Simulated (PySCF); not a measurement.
**Atomic charges against the basis set**

Species: C₄H₅F.
Cartesian coordinates in Å at the PBE0-D3(BJ)/def2-SVP level; atoms count from 1:
```xyz
10
C4H5F angstrom
C      2.0219    0.4078   -0.0109
C      0.8183   -0.0868   -0.1331
C     -0.3944   -0.5672   -0.2543
C     -1.6147    0.1146    0.2803
F     -2.3249   -0.7350    1.0921
H      2.4354    1.0947   -0.7570
H      2.6563    0.1453    0.8423
H     -0.5504   -1.5132   -0.7887
H     -2.2768    0.4174   -0.5511
H     -1.3383    1.0158    0.8513
```

PBE0 throughout (PySCF), one geometry, spherical d and f functions. Geometry: PBE0-D3(BJ)/def2-SVP, one conformer, isolated molecule. Atoms taken as equivalent share a column and are averaged. The first 7 of 8 kinds of atom are listed.

Mulliken charges (e):

```tsv
basis	functions	C1	C2	C3	C4	F5	H6/H7	H8
STO-3G	30	-0.201	+0.007	-0.125	-0.039	-0.107	+0.099	+0.098
6-31G	55	-0.471	+0.170	-0.283	-0.015	-0.343	+0.194	+0.207
pcSseg-0	55	-0.399	-0.131	-0.264	-0.050	-0.392	+0.250	+0.262
6-31G*	80	-0.569	+0.311	-0.363	+0.021	-0.340	+0.202	+0.203
cc-pVDZ	95	-0.105	+0.063	-0.270	+0.253	-0.244	+0.081	+0.059
def2-SVP	95	-0.220	+0.120	-0.257	+0.298	-0.282	+0.090	+0.081
aug-cc-pVDZ	160	+0.611	-0.272	+0.843	+0.810	-0.463	-0.307	-0.484
6-311+G(2d,p)	165	-0.659	+1.075	-0.629	-0.253	-0.243	+0.143	+0.135
def2-TZVP	185	-0.299	+0.002	-0.192	+0.050	-0.222	+0.154	+0.142
cc-pVTZ	220	-0.327	+0.042	-0.177	+0.166	-0.224	+0.136	+0.137
IGLO-III	225	-0.218	-0.088	-0.035	+0.002	-0.265	+0.124	+0.114
```

IAO charges (e):

```
        basis  functions      C1      C2      C3      C4      F5   H6/H7      H8
       STO-3G         30  -0.308  +0.032  -0.200  -0.094  -0.134  +0.149  +0.149
        6-31G         55  -0.361  +0.042  -0.217  +0.007  -0.303  +0.177  +0.175
     pcSseg-0         55  -0.349  +0.041  -0.220  +0.007  -0.292  +0.172  +0.172
       6-31G*         80  -0.352  +0.041  -0.214  +0.048  -0.311  +0.171  +0.167
      cc-pVDZ         95  -0.358  +0.043  -0.216  +0.046  -0.313  +0.173  +0.170
     def2-SVP         95  -0.347  +0.041  -0.211  +0.051  -0.315  +0.168  +0.166
  aug-cc-pVDZ        160  -0.368  +0.044  -0.220  +0.045  -0.331  +0.178  +0.175
6-311+G(2d,p)        165  -0.368  +0.044  -0.220  +0.043  -0.332  +0.178  +0.175
    def2-TZVP        185  -0.368  +0.045  -0.220  +0.048  -0.330  +0.178  +0.175
      cc-pVTZ        220  -0.368  +0.045  -0.220  +0.046  -0.327  +0.178  +0.174
     IGLO-III        225  -0.369  +0.044  -0.220  +0.044  -0.332  +0.179  +0.176
```

Hirshfeld charges (e):

```json
{"basis": "STO-3G", "functions": "30", "C1": "-0.069", "C2": "-0.022", "C3": "-0.052", "C4": "+0.076", "F5": "-0.078", "H6/H7": "+0.040", "H8": "+0.036"}
{"basis": "6-31G", "functions": "55", "C1": "-0.106", "C2": "-0.004", "C3": "-0.068", "C4": "+0.043", "F5": "-0.140", "H6/H7": "+0.062", "H8": "+0.060"}
{"basis": "pcSseg-0", "functions": "55", "C1": "-0.103", "C2": "0.000", "C3": "-0.065", "C4": "+0.040", "F5": "-0.133", "H6/H7": "+0.060", "H8": "+0.055"}
{"basis": "6-31G*", "functions": "80", "C1": "-0.108", "C2": "-0.004", "C3": "-0.067", "C4": "+0.039", "F5": "-0.128", "H6/H7": "+0.061", "H8": "+0.059"}
{"basis": "cc-pVDZ", "functions": "95", "C1": "-0.109", "C2": "+0.004", "C3": "-0.070", "C4": "+0.027", "F5": "-0.115", "H6/H7": "+0.060", "H8": "+0.057"}
{"basis": "def2-SVP", "functions": "95", "C1": "-0.111", "C2": "+0.006", "C3": "-0.070", "C4": "+0.029", "F5": "-0.122", "H6/H7": "+0.061", "H8": "+0.057"}
{"basis": "aug-cc-pVDZ", "functions": "160", "C1": "-0.114", "C2": "+0.004", "C3": "-0.076", "C4": "+0.019", "F5": "-0.126", "H6/H7": "+0.065", "H8": "+0.064"}
{"basis": "6-311+G(2d,p)", "functions": "165", "C1": "-0.110", "C2": "+0.001", "C3": "-0.076", "C4": "+0.024", "F5": "-0.130", "H6/H7": "+0.063", "H8": "+0.063"}
{"basis": "def2-TZVP", "functions": "185", "C1": "-0.113", "C2": "+0.004", "C3": "-0.074", "C4": "+0.021", "F5": "-0.125", "H6/H7": "+0.063", "H8": "+0.062"}
{"basis": "cc-pVTZ", "functions": "220", "C1": "-0.114", "C2": "+0.006", "C3": "-0.073", "C4": "+0.021", "F5": "-0.121", "H6/H7": "+0.063", "H8": "+0.061"}
{"basis": "IGLO-III", "functions": "225", "C1": "-0.114", "C2": "+0.005", "C3": "-0.076", "C4": "+0.019", "F5": "-0.125", "H6/H7": "+0.064", "H8": "+0.063"}
```

ESP-fitted charges (e):

```tsv
basis	functions	C1	C2	C3	C4	F5	H6/H7	H8
STO-3G	30	-0.346	+0.070	-0.174	+0.081	-0.116	+0.145	+0.109
6-31G	55	-0.545	+0.159	-0.346	+0.348	-0.299	+0.226	+0.183
pcSseg-0	55	-0.546	+0.115	-0.320	+0.329	-0.302	+0.236	+0.183
6-31G*	80	-0.531	+0.125	-0.265	+0.178	-0.220	+0.223	+0.164
cc-pVDZ	95	-0.504	+0.105	-0.271	+0.230	-0.233	+0.216	+0.163
def2-SVP	95	-0.496	+0.104	-0.286	+0.268	-0.249	+0.213	+0.166
aug-cc-pVDZ	160	-0.551	+0.130	-0.311	+0.256	-0.254	+0.233	+0.182
6-311+G(2d,p)	165	-0.567	+0.137	-0.314	+0.245	-0.256	+0.239	+0.184
def2-TZVP	185	-0.563	+0.135	-0.305	+0.234	-0.243	+0.236	+0.180
cc-pVTZ	220	-0.541	+0.113	-0.275	+0.206	-0.233	+0.230	+0.171
IGLO-III	225	-0.552	+0.128	-0.302	+0.239	-0.250	+0.234	+0.179
```

Task: Which scheme is steadiest as the basis changes?

Result: Largest range over the bases for any column: Hirshfeld 0.06 e, IAO 0.20 e, ESP-fitted 0.27 e, Mulliken 1.47 e. Hirshfeld charges move least and Mulliken charges most, counted in e. Without the minimal STO-3G basis the ranges are Hirshfeld 0.03, IAO 0.04, ESP-fitted 0.17, Mulliken 1.47 e.

Task: How much do the charges still move between the two largest bases, cc-pVTZ and IGLO-III?

Result: At most, over all atoms: Mulliken 0.164 e, IAO 0.005 e, Hirshfeld 0.004 e, ESP-fitted 0.033 e.

Task: What do the same runs give for the total energy, the frontier levels and the dipole moment?

Result: 
```json
{"basis": "STO-3G", "energy (Eh)": "-251.5821", "HOMO (eV)": "-5.22", "LUMO (eV)": "3.24", "μ (D)": "0.90"}
{"basis": "6-31G", "energy (Eh)": "-254.8524", "HOMO (eV)": "-7.62", "LUMO (eV)": "0.33", "μ (D)": "2.14"}
{"basis": "pcSseg-0", "energy (Eh)": "-254.3374", "HOMO (eV)": "-7.89", "LUMO (eV)": "0.06", "μ (D)": "2.21"}
{"basis": "6-31G*", "energy (Eh)": "-254.9051", "HOMO (eV)": "-7.53", "LUMO (eV)": "0.36", "μ (D)": "1.75"}
{"basis": "cc-pVDZ", "energy (Eh)": "-254.9274", "HOMO (eV)": "-7.64", "LUMO (eV)": "0.18", "μ (D)": "1.75"}
{"basis": "def2-SVP", "energy (Eh)": "-254.7249", "HOMO (eV)": "-7.73", "LUMO (eV)": "0.10", "μ (D)": "1.82"}
{"basis": "aug-cc-pVDZ", "energy (Eh)": "-254.9478", "HOMO (eV)": "-7.80", "LUMO (eV)": "-0.24", "μ (D)": "1.90"}
{"basis": "6-311+G(2d,p)", "energy (Eh)": "-254.9941", "HOMO (eV)": "-7.82", "LUMO (eV)": "-0.18", "μ (D)": "1.93"}
{"basis": "def2-TZVP", "energy (Eh)": "-255.0171", "HOMO (eV)": "-7.79", "LUMO (eV)": "-0.05", "μ (D)": "1.84"}
{"basis": "cc-pVTZ", "energy (Eh)": "-255.0074", "HOMO (eV)": "-7.76", "LUMO (eV)": "0.00", "μ (D)": "1.80"}
{"basis": "IGLO-III", "energy (Eh)": "-255.0225", "HOMO (eV)": "-7.81", "LUMO (eV)": "-0.13", "μ (D)": "1.88"}
```

The dipole is fixed by the density alone, so its range of 1.31 D shows that the density itself changes with the basis, not only its division among atoms.

Cost: 11 timed runs behind this (inputs of 10 atoms) needed 2.1 to 19 s of wall time each (median 6.3 s), on one thread of Arm Neoverse V1. For example: PBE0/STO-3G NMR shielding, 2.1 s; PBE0/6-31G NMR shielding, 3.8 s; PBE0/def2-SVP NMR shielding, 5.9 s; PBE0/aug-cc-pVDZ NMR shielding, 12 s; PBE0/def2-TZVP NMR shielding, 15 s; PBE0/cc-pVTZ NMR shielding, 19 s. Each time covers all that its run computed. The hosts were shared with other jobs.
